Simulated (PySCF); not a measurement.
Compound: spirohexane, C₆H₁₀.
Geometry (PBE0-D3(BJ)/def2-SVP, Å), atoms numbered from 1 in this order:
```
atom  x, y, z in Å
C1    -1.4789    0.4025   -0.0320
C2    -0.2210    1.3031    0.0066
C3     0.6456    0.0445   -0.0088
C4    -0.5850   -0.8607   -0.0348
C5     1.9129   -0.1838    0.7493
C6     1.9250   -0.1576   -0.7536
H7    -2.1366    0.4965    0.8439
H8    -2.0966    0.5237   -0.9334
H9    -0.0941    1.9597   -0.8678
H10   -0.1198    1.9151    0.9164
H11   -0.6966   -1.5064    0.8503
H12   -0.6743   -1.4894   -0.9344
H13    2.3490    0.6658    1.2840
H14    2.0430   -1.1474    1.2514
H15    2.0627   -1.1034   -1.2868
H16    2.3697    0.7096   -1.2516
```

Method: core-valence-separated Tamm–Dancoff BHandHLYP/aug-pcX-1 (pcseg-1 on H) in PySCF, non-relativistic, gas phase, PBE0-D3(BJ)/def2-SVP geometry. BHandHLYP without relativity tends to put these K edges a few eV too low, so spacings mean more than positions.

(1) Give energies, oscillator strengths and core holes at the C K edge.

## Answers

(1) 
```csv
E (eV),f,core hole on,main final orbital
285.49,0.0102,C1,LUMO (45 %)
285.55,0.0278,C2/C4,"LUMO+1 (2 roots, f summed)"
285.63,0.0221,C5/C6,"LUMO (2 roots, f summed)"
285.80,0.0006,C2/C4,LUMO+2 (43 %)
285.80,0.0717,C1 + C2/C4,"LUMO+2 (2 roots, f summed)"
286.00,0.0513,C5/C6,"LUMO+5 (2 roots, f summed)"
286.13,0.0240,C2/C4,"LUMO (2 roots, f summed)"
286.21,0.0356,C5/C6,"LUMO+2 (2 roots, f summed)"
286.36,0.0263,C3,LUMO+2 (33 %)
286.37,0.0101,C1,LUMO+3 (65 %)
286.62,0.0066,C3,LUMO (82 %)
286.62,0.0046,C1,spread
286.72,0.0256,C3,"LUMO+1/LUMO+5 (2 roots, f summed)"
286.78,0.0041,C2/C4,"LUMO+3 (2 roots, f summed)"
286.80,0.0179,C5/C6,"LUMO+1 (2 roots, f summed)"
286.97,0.0058,C5/C6,"LUMO+4 (2 roots, f summed)"
```

The first line with a tenth or more of the strongest one's intensity is at 285.49 eV (f = 0.010), with the hole on C1 (four-membered-ring carbon). The strongest listed is at 285.80 eV (f = 0.072, sum of 2; C1 + C2/C4).

Roots within 0.03 eV whose holes lie on the same, on equivalent or on shared atoms are summed into one line, and the highest roots are left out, as the search may have cut off their partners. Final orbitals are the ground state's empty Kohn–Sham orbitals.

Question: What length of transition dipole belongs to the line at 285.49 eV?

Answer: From f = (2/3) ΔE |μ|² in atomic units, with ΔE = 10.492 Eh and f = 0.0102: |μ| = 0.038 au = 0.10 D.

Only the lowest roots of each edge were sought.

Hardware: one thread, Intel Xeon Platinum 8259CL at 2.50 GHz (x86_64), no GPU, shared host with 96 logical CPUs at a one-minute load of 35. Cost: 29 s, 0.94 GiB resident at most.
